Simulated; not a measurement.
# CCSDT(Q)/cc-pVDZ-DK (accuracy low) run of ClH3Si (SMILES [SiH3]Cl)

Aim: the energy of ClH3Si. 

The calculation is run with an electronic-structure code.

## 1. The structure to begin with

The species is ClH3Si (5 atoms), typed as a singlet with charge 0. As SMILES, `[SiH3]Cl`. Geometry: relaxed at PBE0-D4/def2-TZVP.

Bond lengths: Si1–Cl2 2.054 Å, Si1–H3 1.481 Å, Si1–H4 1.481 Å, Si1–H5 1.481 Å. Angles: Cl2–Si1–H3 108.5°, Cl2–Si1–H4 108.5°, Cl2–Si1–H5 108.5°, H3–Si1–H4 110.4°, H3–Si1–H5 110.4°, H4–Si1–H5 110.4°.

## 2. A single-point energy at CCSDT(Q)/cc-pVDZ-DK (accuracy low)

Input file molecule.yaml:

```yaml
crystal:
  periodic: [false, false, false]
  atoms:
    - {symbol: Si, position_ang: [-0.112000, 0.018600, -0.030900]}
    - {symbol: Cl, position_ang: [1.838300, -0.513500, 0.329900]}
    - {symbol: H, position_ang: [-0.950900, -0.488300, 1.079100]}
    - {symbol: H, position_ang: [-0.534700, -0.585700, -1.314900]}
    - {symbol: H, position_ang: [-0.190800, 1.495400, -0.104700]}
basis:
  gaussian:
    orbitals: cc-pVDZ-DK.json
accuracy: low
hamiltonian:
  pseudopotentials: {relativity: none}
output: {orbitals: {seedname: orbitals}}
correlation:
  method: ccsdt_q
magnetization:
  spin_polarized: false
```

The basis set cc-pVDZ-DK is read from a file made from the Basis Set Exchange's data (not shown).

The run is started by

```bash
$ dft run molecule.yaml --threads 1 --pin off --max-ram 2610MiB --events-out events.jsonl --progress --plain --runs-dir runs
```

Output, cut to the lines that bear on the results:

```text
Warning: RAYON_NUM_THREADS=1 ignored (pool sized by the plan → 1); use --threads N
Functional definition: HF
  name "HF"
[...]
980 factors; integrals over basis functions are off by at most 2.1e-7 eV
[...]
mean field -20401.48150084 eV, -749.7406165350 hartree, gradient 2.8e-6 eV, S^2 0.000000; 0 other end points of the search recorded, 0 dependent functions left out
10 core orbitals not correlated: weight in the atoms' cores, before any rotation towards them, 1.000 or more for the frozen orbitals, at most 0.000 for the correlated occupied ones
reference -20401.48150084 eV, -749.7406165350 hartree; 7, 7 occupied and 34, 34 virtual orbitals, 980 factors
second order -6.51538901 eV of doubles, -0.00000000 eV of singles
cycle   1  -7.22543279 eV  change   -7.1e-1 eV  update   6.6e-2
[...]
cycle  11  -7.62691348 eV  change    4.4e-7 eV  update   1.3e-6
perturbative correction -0.01088927 eV, -0.0004001734 hartree
WARN: the results are in doubt because the basis set is contracted for relativity, which is off
Total energy: -20409.11930359 eV, -750.0213006091 hartree
In doubt: the basis set is contracted for relativity, which is off
```

Wall time 12 s (1 thread of Intel Xeon 6975P-C (Granite Rapids), shared host); peak memory 0.4 GiB.

## 3. Outcome

At CCSDT(Q)/cc-pVDZ-DK (accuracy low), 10 core orbitals frozen:

| quantity | value |
| --- | --- |
| total energy | -750.02130 Eh |
| HOMO energy (Hartree–Fock orbitals) | -12.25 eV |
| LUMO energy (Hartree–Fock orbitals) | 3.51 eV |
| HOMO–LUMO gap (Hartree–Fock orbitals) | 15.76 eV |
| correlation energy (10 core orbitals frozen) | -280.7 mEh |
| T1 diagnostic | 0.009 |

In words: The accuracy setting is loose, so the last digits carry no meaning. The basis was made for a relativistic Hamiltonian, but the run is non-relativistic.
